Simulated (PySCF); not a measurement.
**From one method to the next for BS**

What do other methods print for BS?

Program: PySCF 2.14.0. Level of theory: method and basis as typed in the scripts. These are calculated values, not measurements.

3 further runs of the same task are left out: 3 that didn't finish.

**1. The starting structure**

BS: 2 atoms, charge 0, spin multiplicity 2.

Bond lengths: B1–S2 1.620 Å.

**2. Base script**

input.py

```python
from pyscf import gto, scf

mol = gto.M(
    atom='B 0 0 0; S 0 0 1.62',
    basis='minao',
    charge=0,
    spin=1,
    verbose=3,
)
mf = scf.UHF(mol)
mf.kernel()
mf.stability(internal=True, external=True)
mf.dip_moment()
print('orbital energies (hartree):', [e[max(0, n-3):n+3].round(4) for e, n in zip(mf.mo_energy, mol.nelec)])
```

Launch:

```bash
python input.py
```

Output:

```text
converged SCF energy = -422.075427901371  <S^2> = 0.88106369  2S+1 = 2.1270296
<class 'pyscf.scf.uhf.UHF'> wavefunction is stable in the internal stability analysis
<class 'pyscf.scf.uhf.UHF'> wavefunction is stable in the real -> complex stability analysis
<class 'pyscf.scf.uhf.UHF'> wavefunction is stable in the UHF/UKS -> GHF/GKS stability analysis
Dipole moment(X, Y, Z, Debye):  0.00000,  0.00000, -1.30946
orbital energies (hartree): [array([-0.4827, -0.4509, -0.4509,  0.0326,  0.0326,  0.4068]), array([-0.5703, -0.4706, -0.4706, -0.0043,  0.0999,  0.0999])]
```

Wall time 0.88 s (1 thread, shared host).

Base result: E(SCF) = -422.075428 Eh, ⟨S²⟩ = 0.881, μ = 1.31 D, internal stable; real -> complex stable; UHF/UKS -> GHF/GKS stable.

The bond length is a typed value, not an optimised one.

**3. Frequency run**

Run 1 changes step after the SCF: stability → frequency.

Edit input.py of step 2 so:

```diff
@@ -1,2 +1,3 @@
 from pyscf import gto, scf
+from pyscf.hessian import thermo
 
@@ -11,3 +12,4 @@
 mf.kernel()
-mf.stability(internal=True, external=True)
+hess = mf.Hessian().kernel()
+print('wavenumber (cm^-1) =', thermo.harmonic_analysis(mol, hess)['freq_wavenumber'].round(1))
 mf.dip_moment()
```

Launch:

```bash
python input.py
```

Output:

```text
converged SCF energy = -422.075427901371  <S^2> = 0.88106369  2S+1 = 2.1270296
wavenumber (cm^-1) = [1410.6]
Dipole moment(X, Y, Z, Debye):  0.00000,  0.00000, -1.30946
orbital energies (hartree): [array([-0.4827, -0.4509, -0.4509,  0.0326,  0.0326,  0.4068]), array([-0.5703, -0.4706, -0.4706, -0.0043,  0.0999,  0.0999])]
```

It took 2.4 s on 1 thread, shared host.

This run: E(SCF) = -422.075428 Eh (no change), ⟨S²⟩ = 0.881, μ = 1.31 D, wavenumbers 1411 cm⁻¹.

The bond length is a typed value, not an optimised one, so the wavenumber is not that of the minimum.

**4. Hf,lyp (UKS)**

Run 2 changes functional: none (Hartree–Fock) → hf,lyp; SCF type: UHF → UKS; step after the SCF: stability → analyze.

input.py

```python
from pyscf import gto, dft

mol = gto.M(
    atom='B 0 0 0; S 0 0 1.62',
    basis='minao',
    charge=0,
    spin=1,
    verbose=3,
)
mf = dft.UKS(mol, xc='hf,lyp')
mf.kernel()
mf.analyze()
print('orbital energies (hartree):', [e[max(0, n-3):n+3].round(4) for e, n in zip(mf.mo_energy, mol.nelec)])
```

Launch:

```bash
python input.py
```

Output:

```text
converged SCF energy = -422.858392868199  <S^2> = 0.77210467  2S+1 = 2.0219838
**** MO energy ****
                             alpha | beta                alpha | beta
MO #1   energy= -92.1213364125499  | -92.1217607854072  occ= 1 | 1
MO #2   energy= -9.11472074640851  | -9.11538218331792  occ= 1 | 1
MO #3   energy= -7.92634118518413  | -7.90643898666261  occ= 1 | 1
MO #4   energy= -6.80171005254009  | -6.79540587640285  occ= 1 | 1
MO #5   energy= -6.79076245303235  | -6.79445674312487  occ= 1 | 1
MO #6   energy= -6.79076245303234  | -6.79445674312486  occ= 1 | 1
MO #7   energy= -1.08459065085586  | -1.07961846398357  occ= 1 | 1
MO #8   energy= -0.653900825623923 | -0.602007948864417 occ= 1 | 1
MO #9   energy= -0.505004496737762 | -0.492355827527987 occ= 1 | 1
MO #10  energy= -0.487262232040917 | -0.492355827527986 occ= 1 | 1
MO #11  energy= -0.487262232040915 | -0.0860237792348345 occ= 1 | 0
MO #12  energy= 0.00875071065597138 | 0.0403030157039813 occ= 0 | 0
MO #13  energy= 0.00875071065598935 | 0.0403030157039965 occ= 0 | 0
MO #14  energy= 0.371623923941682  | 0.397353843102073  occ= 0 | 0

To work with the spin densities directly, `use mulliken_meta_spin()` only printing them here.

 ** Mulliken spin pop alpha/beta on meta-lowdin orthogonal AOs **
 ** Mulliken Spin Density (per atom)  **
spin density of  0 B =      1.08614
spin density of  1 S =     -0.08614
 ** Mulliken pop alpha/beta on meta-lowdin orthogonal AOs **
 ** Mulliken atomic charges   ( Nelec_alpha | Nelec_beta ) **
charge of  0B =     -0.01911  (     3.05262      1.96648 )
charge of  1S =      0.01911  (     7.94738      8.03352 )
Dipole moment(X, Y, Z, Debye):  0.00000, -0.00000, -1.51037
orbital energies (hartree): [array([-0.505 , -0.4873, -0.4873,  0.0088,  0.0088,  0.3716]), array([-0.602 , -0.4924, -0.4924, -0.086 ,  0.0403,  0.0403])]
```

Wall time 1.4 s (1 thread, shared host).

This run: E(SCF) = -422.858393 Eh, ⟨S²⟩ = 0.772, μ = 1.51 D.

**5. MP2**

Run 3 changes step after the SCF: stability → mp2; frozen orbitals: none → 6.

Edit input.py of step 2 so:

```diff
@@ -1,2 +1,2 @@
-from pyscf import gto, scf
+from pyscf import gto, scf, mp
 
@@ -11,3 +11,3 @@
 mf.kernel()
-mf.stability(internal=True, external=True)
+mp.MP2(mf, frozen=6).kernel()
 mf.dip_moment()
```

Launch:

```bash
python input.py
```

Output:

```text
converged SCF energy = -422.075427901371  <S^2> = 0.88106369  2S+1 = 2.1270296
E(UMP2) = -422.132183956975  E_corr = -0.0567560556034069
E(SCS-UMP2) = -422.130396177706  E_corr = -0.0549682763351174
Dipole moment(X, Y, Z, Debye):  0.00000,  0.00000, -1.30946
orbital energies (hartree): [array([-0.4827, -0.4509, -0.4509,  0.0326,  0.0326,  0.4068]), array([-0.5703, -0.4706, -0.4706, -0.0043,  0.0999,  0.0999])]
```

It took 0.81 s on 1 thread, shared host.

This run: E(SCF) = -422.075428 Eh (no change), E(MP2) − E(SCF) = -0.05676 Eh, ⟨S²⟩ = 0.881, μ = 1.31 D (of the SCF density).

**6. Side by side**

```csv
run,E(SCF) (hartree),from base (eV),"gap, α spin (eV)",SCF dipole (D),after the SCF
base,-422.075428,0,13.16,1.31,stable
frequency run,-422.075428,0.0000,13.16,1.31,highest mode 1411 cm⁻¹
"hf,lyp (UKS)",-422.858393,not comparable,13.50,1.51,n/a
MP2,-422.075428,0.0000,13.16,1.31,"MP2 correlation -1.544 eV, core frozen"
```

Wall time on 1 thread, shared host, start-up included: base 0.88 s; frequency run 2.4 s; hf,lyp (UKS) 1.4 s; MP2 0.81 s.

In words: A lower total energy from another functional means nothing by itself.
